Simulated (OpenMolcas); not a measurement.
# BH3 (borane): levels of theory compared

We compute a comparison of 3 runs (UPBE/3-21G, r2SCAN/3-21G, CCSD(T)/3-21G) of BH3 (borane). 

The results are computed with OpenMolcas 26.06.

### 1 The structure to begin with

The species is BH3 (4 atoms), meant as a singlet with charge 0. As SMILES, `B`. The B1–H3 distance was set to 2.089 Å, away from the relaxed value. At this shape a bond of the SMILES string is far longer than usual.

Bond lengths: B1–H2 1.193 Å, B1–H4 1.193 Å. Angles: H2–B1–H4 120.0°.

### 2 The energy at UPBE/3-21G (run 1)

The input, mol.input:

```
* BH3 Kohn-Sham DFT
>>> EXPORT MOLCAS_PRINT=2

&gateway
  baslib
  $CurrDir
  coord
  4
  angstrom
  B        0.231472       0.852412      -0.041174
  H        1.199772       1.249212       0.532726
  H       -0.276200      -1.171800       0.043000
  H       -0.446828       1.612412      -0.662974
  basis
  3-21G
  group
  NoSym

&seward
  gridinput
  Grid=UltraFine
  End of Grid

&scf
  uhf
  ksdft
  PBE
  thresholds
  1e-10 1e-07 1e-07 1e-05
  scramble
  0.25
  prorbitals
  1 1
```

The basis set 3-21G is read from a file made from the Basis Set Exchange's data (not shown).

Started as:

```console
$ export MOLCAS_MEM=1860
$ pymolcas mol.input > mol.log
```

Log:

```text
--- Start Module: gateway ---
[...]
--- Stop Module: gateway /rc=_RC_ALL_IS_WELL_ ---
--- Start Module: seward ---
[...]
      Basis functions           15
--- Stop Module: seward /rc=_RC_ALL_IS_WELL_ ---
--- Start Module: scf ---
[...]
       Convergence after  17 Iterations
[...]
::    Total KS-DFT energy                             -26.2901441484
[...]
      Total spin, S                                    -0.0000000000
[...]
      Total electronic charge=    8.000000
      Total            charge=   -0.000000
[...]
      Dipole Moment (debye):
      Origin of the operator (angstrom)=    0.2158    0.7901   -0.0386
                   X=  2.6340E-01               Y=  1.0501E+00               Z= -4.3752E-02           Total=  1.0836E+00
      Quadrupole Moment (debye*angstrom):
[...]
--- Stop Module: scf /rc=_RC_ALL_IS_WELL_ ---
[...]
```

It took 6.3 s on 1 thread of Arm Neoverse V1, shared host; peak memory 0.37 GiB.

### 3 The energy at r2SCAN/3-21G (run 2)

The input, mol.inp:

```
* BH3 Kohn-Sham DFT

&GATEWAY
  BasLib = $CurrDir
  Coord
  4
  angstrom
  B        0.231472       0.852412      -0.041174
  H        1.199772       1.249212       0.532726
  H       -0.276200      -1.171800       0.043000
  H       -0.446828       1.612412      -0.662974
  Basis = 3-21G
  Group = NoSym

&SEWARD
  GridInput
  Grid=UltraFine
  End of Grid

&SCF
  KSDFT = 2
  1.0 MGGA_X_R2SCAN
  1.0 MGGA_C_R2SCAN
  Thresholds = 1e-10 1e-07 1e-07 1e-05
  PrOrbitals = 1 1
```

The basis set 3-21G is read from a file made from the Basis Set Exchange's data (not shown).

Started as:

```console
$ export MOLCAS_MEM=1860
$ pymolcas mol.inp > mol.log
```

Log:

```text
--- Start Module: gateway ---
[...]
--- Stop Module: gateway /rc=_RC_ALL_IS_WELL_ ---
--- Start Module: seward ---
[...]
      Basis functions           15
--- Stop Module: seward /rc=_RC_ALL_IS_WELL_ ---
--- Start Module: scf ---
[...]
       Convergence after  11 Iterations
[...]
::    Total KS-DFT energy                             -26.3186236183
[...]
      Total spin, S                                     0.0000000000
[...]
      Total electronic charge=    8.000000
      Total            charge=   -0.000000
[...]
      Dipole Moment (debye):
      Origin of the operator (angstrom)=    0.2158    0.7901   -0.0386
                   X=  2.7641E-01               Y=  1.1020E+00               Z= -4.5922E-02           Total=  1.1371E+00
      Quadrupole Moment (debye*angstrom):
[...]
--- Stop Module: scf /rc=_RC_ALL_IS_WELL_ ---
[...]
```

Run time: 4.5 s. Hardware: 1 thread of Arm Neoverse V1, shared host; peak memory 0.37 GiB.

### 4 A single-point energy at CCSD(T)/3-21G (run 3)

The input, mol.input:

```
&GATEWAY
BASLIB=$CurrDir
COORD
4
angstrom
B        0.231472       0.852412      -0.041174
H        1.199772       1.249212       0.532726
H       -0.276200      -1.171800       0.043000
H       -0.446828       1.612412      -0.662974
BASIS=3-21G
GROUP=NoSym
&SEWARD
&SCF
THRESHOLDS=1e-10 1e-07 1e-07 1e-05
PRORBITALS=1 1
&RASSCF
FILEORB=$Project.ScfOrb
SPIN=1
NACTEL=0 0 0
INACTIVE=4
RAS2=0
OUTORBITALS=Canonical
ORBLISTING=Nothing
&MOTRA
JOBIPH
FROZEN=1
&CCSDT
CCT
TRIPLES=2
ITERATIONS=80
ACCURACY=1e-08
EXTRAPOLATION=5 4
```

The basis set 3-21G is read from a file made from the Basis Set Exchange's data (not shown).

Started as:

```console
$ export MOLCAS_MEM=1860
$ pymolcas mol.input > mol.log
```

Log:

```text
--- Start Module: gateway ---
[...]
--- Stop Module: gateway /rc=_RC_ALL_IS_WELL_ ---
[...]
      Basis functions           15
[...]
       Convergence after   9 Iterations
[...]
::    Total SCF energy                                -26.1167218827
[...]
      Total spin, S                                     0.0000000000
[...]
      Number of active orbitals                  0
[...]
      Spin quantum number                      0.0
[...]
      Active orbitals                            0
[...]
      Number of CSFs                             1
[...]
      Number of root(s) required                 1
[...]
      Convergence after  4 iterations
[...]
      Natural orbitals and occupation numbers for root  1
      ************************************************************************************************************************
      *                                                    Final results                                                     *
      ************************************************************************************************************************
[...]
::    RASSCF root number  1 Total energy:    -26.11672188
[...]
      Total electronic charge=    8.000000
      Total            charge=   -0.000000
[...]
      Dipole Moment (debye):
      Origin of the operator (angstrom)=    0.2158    0.7901   -0.0386
                   X=  3.3457E-01               Y=  1.3337E+00               Z= -5.5600E-02           Total=  1.3762E+00
      Quadrupole Moment (debye*angstrom):
[...]
--- Start Module: motra ---
[...]
      *** WARNING: Default frozen orbitals is overwritten by user input.
      *** Default values:   1
[...]
--- Stop Module: motra /rc=_RC_ALL_IS_WELL_ ---
--- Start Module: ccsdt ---
[...]
      Convergence after                    15  Iterations
      Total energy (diff) :     -26.21171059      -0.00000001
[...]
 METHOD                       : CCSD+T(CCSD)+<T3(1)WT1> = CCSD(T)
[...]
       CCSD     =       -26.2117105902239
[...]
--- Stop Module: ccsdt /rc=_RC_ALL_IS_WELL_ ---
[...]
```

Wall time 2.2 s (1 thread of Arm Neoverse V1, shared host); peak memory 0.37 GiB.

### 5 All runs side by side

```csv
run,level,scramble,integration grid,energy (Eh),dipole moment (D) of the reference,HOMO energy (eV),LUMO energy (eV),wall time
1,UPBE/3-21G,0.25,UltraFine,-26.290144,1.08,-6.40,-3.32,6.3 s
2,r2SCAN/3-21G,–,UltraFine,-26.318624,1.14,-6.70,-2.94,4.5 s
3,CCSD(T)/3-21G,–,–,-26.213788,1.38,-9.96,1.60,2.2 s
```

### 6 Summary of results

| quantity | value |
| --- | --- |
| run 3: total energy | -26.21379 Eh |
| run 3: dipole moment (mean-field density) | 1.38 D |
| run 3: HOMO energy (Hartree–Fock orbitals) | -9.96 eV |
| run 3: LUMO energy (Hartree–Fock orbitals) | 1.60 eV |
| run 3: HOMO–LUMO gap (Hartree–Fock orbitals) | 11.56 eV |
| run 3: correlation energy (1 core orbital frozen) | -97.1 mEh |
| run 3: (T) correction | -2.08 mEh |

**Reading.** Totals of different functionals can't be ranked against each other. All runs together took 13 s, the longest 6.3 s.
